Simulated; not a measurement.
Born–Oppenheimer molecular dynamics of C₄H₅ClO (11 atoms, charge 0, multiplicity 1). It starts from a relaxed structure.

These are results of RKS r2SCAN/STO-3G, not measurements.

```yaml
ensemble: NVE (velocity Verlet)
time_step: 0.5 fs
steps_asked: 283
starting_velocities_drawn_for: 300 K
masses: H 2.014 u
seed: 427528
```

Frames 0.5 fs apart, positions in Å, forces in eV/Å.

Velocities at 110 fs (Å/ps):

```
C 2.44 -1.52 -2.55
C 1.23 0.37 -3.78
C -3.36 -1.67 5.76
O 0.00 -1.06 -6.56
C -3.07 -1.61 1.19
Cl 0.54 3.80 3.14
H 3.16 -0.95 -16.22
H 7.33 0.96 0.41
H 1.54 -14.59 11.84
H -6.49 -8.12 4.05
H 1.38 -9.41 -7.01
```

```xyz
11
Properties=species:S:1:pos:R:3:forces:R:3 time_fs=110 energy_less_start_eV=0.111 T=204
C 0.338 -1.269 0.421 0.51 -0.34 0.41
C -0.200 -0.065 -0.280 -0.52 1.52 -1.27
C -1.037 -0.149 -1.322 -0.44 -0.46 -0.50
O -1.773 -0.272 -2.293 0.24 0.17 0.39
C 0.231 1.327 0.115 0.28 -0.16 0.18
Cl -0.521 1.789 1.768 -0.12 0.29 0.08
H -0.205 -2.177 0.119 0.09 -0.02 0.22
H 0.256 -1.089 1.505 -0.06 -0.35 0.12
H 1.406 -1.375 0.173 0.09 -0.29 0.10
H 1.310 1.387 0.301 0.46 -0.24 0.21
H 0.011 2.123 -0.620 -0.54 -0.13 0.06
11
Properties=species:S:1:pos:R:3:forces:R:3 time_fs=110.5 energy_less_start_eV=0.110 T=206
C 0.339 -1.270 0.420 0.43 -0.37 0.44
C -0.200 -0.065 -0.282 -0.39 1.43 -1.10
C -1.038 -0.150 -1.319 -0.72 -0.49 -0.91
O -1.773 -0.273 -2.296 0.44 0.20 0.68
C 0.230 1.326 0.115 0.25 -0.16 0.18
Cl -0.521 1.791 1.770 -0.13 0.28 0.05
H -0.204 -2.177 0.111 0.10 0.02 0.28
H 0.259 -1.088 1.505 -0.11 -0.38 0.06
H 1.407 -1.383 0.179 0.14 -0.24 0.04
H 1.307 1.383 0.303 0.51 -0.22 0.21
H 0.011 2.119 -0.624 -0.54 -0.08 0.08
11
Properties=species:S:1:pos:R:3:forces:R:3 time_fs=111 energy_less_start_eV=0.110 T=205
C 0.340 -1.271 0.419 0.36 -0.38 0.47
C -0.199 -0.064 -0.284 -0.26 1.33 -0.92
C -1.040 -0.151 -1.317 -0.98 -0.52 -1.30
O -1.773 -0.273 -2.299 0.62 0.22 0.95
C 0.228 1.326 0.116 0.24 -0.16 0.18
Cl -0.521 1.793 1.771 -0.13 0.27 0.01
H -0.202 -2.178 0.103 0.11 0.06 0.34
H 0.263 -1.088 1.505 -0.15 -0.40 0.00
H 1.408 -1.391 0.185 0.19 -0.19 -0.03
H 1.305 1.379 0.305 0.54 -0.20 0.20
H 0.011 2.114 -0.627 -0.53 -0.04 0.10
11
Properties=species:S:1:pos:R:3:forces:R:3 time_fs=111.5 energy_less_start_eV=0.111 T=205
C 0.342 -1.272 0.418 0.29 -0.38 0.48
C -0.199 -0.063 -0.286 -0.12 1.21 -0.74
C -1.042 -0.152 -1.314 -1.20 -0.53 -1.63
O -1.773 -0.274 -2.302 0.76 0.24 1.17
C 0.227 1.325 0.117 0.25 -0.15 0.17
Cl -0.521 1.795 1.773 -0.13 0.26 -0.02
H -0.200 -2.178 0.096 0.11 0.09 0.40
H 0.266 -1.089 1.506 -0.20 -0.42 -0.05
H 1.409 -1.399 0.191 0.22 -0.13 -0.09
H 1.303 1.374 0.308 0.54 -0.17 0.19
H 0.010 2.109 -0.630 -0.52 0.00 0.12
11
Properties=species:S:1:pos:R:3:forces:R:3 time_fs=112 energy_less_start_eV=0.113 T=204
C 0.343 -1.273 0.417 0.23 -0.37 0.48
C -0.198 -0.062 -0.289 0.00 1.06 -0.57
C -1.044 -0.154 -1.312 -1.37 -0.54 -1.91
O -1.773 -0.274 -2.305 0.87 0.25 1.35
C 0.225 1.324 0.117 0.28 -0.14 0.17
Cl -0.520 1.797 1.774 -0.14 0.25 -0.04
H -0.198 -2.178 0.089 0.10 0.11 0.44
H 0.269 -1.090 1.506 -0.24 -0.44 -0.09
H 1.411 -1.407 0.197 0.24 -0.08 -0.14
H 1.302 1.369 0.311 0.52 -0.15 0.17
H 0.009 2.104 -0.633 -0.49 0.04 0.14
11
Properties=species:S:1:pos:R:3:forces:R:3 time_fs=112.5 energy_less_start_eV=0.113 T=203
C 0.345 -1.274 0.416 0.18 -0.34 0.46
C -0.198 -0.061 -0.292 0.11 0.91 -0.40
C -1.047 -0.155 -1.310 -1.48 -0.54 -2.11
O -1.772 -0.274 -2.308 0.93 0.25 1.48
C 0.224 1.323 0.118 0.33 -0.12 0.17
Cl -0.520 1.799 1.776 -0.14 0.24 -0.07
H -0.196 -2.179 0.083 0.09 0.12 0.48
H 0.272 -1.092 1.506 -0.29 -0.45 -0.13
H 1.413 -1.415 0.203 0.25 -0.02 -0.19
H 1.302 1.364 0.314 0.47 -0.12 0.14
H 0.006 2.099 -0.636 -0.47 0.08 0.17
11
Properties=species:S:1:pos:R:3:forces:R:3 time_fs=113 energy_less_start_eV=0.113 T=203
C 0.346 -1.275 0.415 0.15 -0.31 0.43
C -0.197 -0.059 -0.294 0.21 0.73 -0.26
C -1.050 -0.156 -1.309 -1.53 -0.52 -2.23
O -1.772 -0.275 -2.310 0.96 0.25 1.55
C 0.223 1.322 0.119 0.39 -0.10 0.17
Cl -0.520 1.801 1.777 -0.14 0.23 -0.09
H -0.194 -2.179 0.078 0.08 0.12 0.51
H 0.275 -1.094 1.506 -0.32 -0.45 -0.15
H 1.415 -1.423 0.208 0.24 0.03 -0.24
H 1.302 1.359 0.317 0.40 -0.10 0.11
H 0.004 2.094 -0.639 -0.44 0.11 0.20
11
Properties=species:S:1:pos:R:3:forces:R:3 time_fs=113.5 energy_less_start_eV=0.112 T=204
C 0.348 -1.276 0.415 0.14 -0.27 0.39
C -0.197 -0.058 -0.297 0.28 0.55 -0.14
C -1.053 -0.158 -1.308 -1.52 -0.50 -2.26
O -1.771 -0.275 -2.312 0.95 0.24 1.56
C 0.222 1.321 0.120 0.46 -0.07 0.17
Cl -0.520 1.803 1.779 -0.15 0.21 -0.11
H -0.191 -2.178 0.073 0.06 0.11 0.54
H 0.277 -1.097 1.506 -0.36 -0.44 -0.17
H 1.417 -1.431 0.213 0.22 0.09 -0.28
H 1.302 1.353 0.321 0.31 -0.07 0.08
H 0.001 2.089 -0.641 -0.40 0.14 0.23
11
Properties=species:S:1:pos:R:3:forces:R:3 time_fs=114 energy_less_start_eV=0.110 T=206
C 0.349 -1.278 0.414 0.14 -0.22 0.33
C -0.196 -0.056 -0.300 0.33 0.36 -0.05
C -1.057 -0.160 -1.308 -1.44 -0.46 -2.21
O -1.770 -0.275 -2.314 0.89 0.22 1.52
C 0.221 1.320 0.121 0.54 -0.04 0.16
Cl -0.520 1.805 1.780 -0.15 0.20 -0.13
H -0.189 -2.178 0.068 0.03 0.09 0.55
H 0.278 -1.100 1.506 -0.39 -0.43 -0.17
H 1.420 -1.439 0.218 0.19 0.14 -0.31
H 1.303 1.348 0.324 0.21 -0.04 0.04
H -0.003 2.085 -0.644 -0.36 0.17 0.26
11
Properties=species:S:1:pos:R:3:forces:R:3 time_fs=114.5 energy_less_start_eV=0.108 T=208
C 0.351 -1.279 0.414 0.16 -0.16 0.27
C -0.196 -0.054 -0.303 0.36 0.17 0.02
C -1.060 -0.161 -1.308 -1.30 -0.41 -2.07
O -1.769 -0.276 -2.316 0.80 0.19 1.42
C 0.220 1.319 0.121 0.61 -0.02 0.15
Cl -0.519 1.807 1.782 -0.15 0.19 -0.14
H -0.186 -2.178 0.065 0.00 0.07 0.55
H 0.279 -1.104 1.505 -0.42 -0.42 -0.16
H 1.423 -1.447 0.223 0.14 0.20 -0.33
H 1.304 1.343 0.328 0.11 0.00 0.00
H -0.007 2.081 -0.646 -0.31 0.20 0.29
11
Properties=species:S:1:pos:R:3:forces:R:3 time_fs=115 energy_less_start_eV=0.105 T=210
C 0.353 -1.280 0.413 0.18 -0.11 0.19
C -0.195 -0.052 -0.306 0.36 -0.03 0.06
C -1.065 -0.163 -1.309 -1.09 -0.35 -1.84
O -1.768 -0.276 -2.317 0.67 0.16 1.27
C 0.219 1.318 0.122 0.68 0.01 0.14
Cl -0.519 1.809 1.784 -0.16 0.18 -0.15
H -0.184 -2.177 0.061 -0.03 0.03 0.55
H 0.280 -1.108 1.504 -0.44 -0.40 -0.14
H 1.426 -1.455 0.227 0.09 0.25 -0.35
H 1.306 1.337 0.331 0.01 0.03 -0.05
H -0.012 2.077 -0.647 -0.26 0.22 0.33
11
Properties=species:S:1:pos:R:3:forces:R:3 time_fs=115.5 energy_less_start_eV=0.103 T=212
C 0.354 -1.282 0.413 0.21 -0.05 0.11
C -0.194 -0.050 -0.309 0.34 -0.23 0.08
C -1.069 -0.165 -1.310 -0.84 -0.29 -1.55
O -1.767 -0.276 -2.318 0.50 0.12 1.06
C 0.218 1.317 0.123 0.74 0.04 0.13
Cl -0.519 1.811 1.785 -0.16 0.17 -0.16
H -0.182 -2.177 0.059 -0.07 -0.01 0.53
H 0.280 -1.113 1.504 -0.45 -0.37 -0.11
H 1.429 -1.462 0.230 0.03 0.30 -0.37
H 1.307 1.332 0.334 -0.09 0.07 -0.09
H -0.017 2.073 -0.648 -0.21 0.25 0.36
```

Of the whole run (142 fs, mean temperature of the second half 158 K): The conserved energy stayed within 0.051 meV per atom of its start (net change 0.03 meV per atom), so the integration is sound. Over the second half the temperature averaged 0.53 of the 300 K drawn at the start: a run that starts near a minimum puts about half its kinetic energy into the potential. A run of 0.14 ps of so small a system gives no equilibrium averages. Limits of this set-up: minimal basis.

Run time: 13 min on 1 thread of Arm Neoverse V1, with other jobs on the host, peak memory 0.092 GiB.
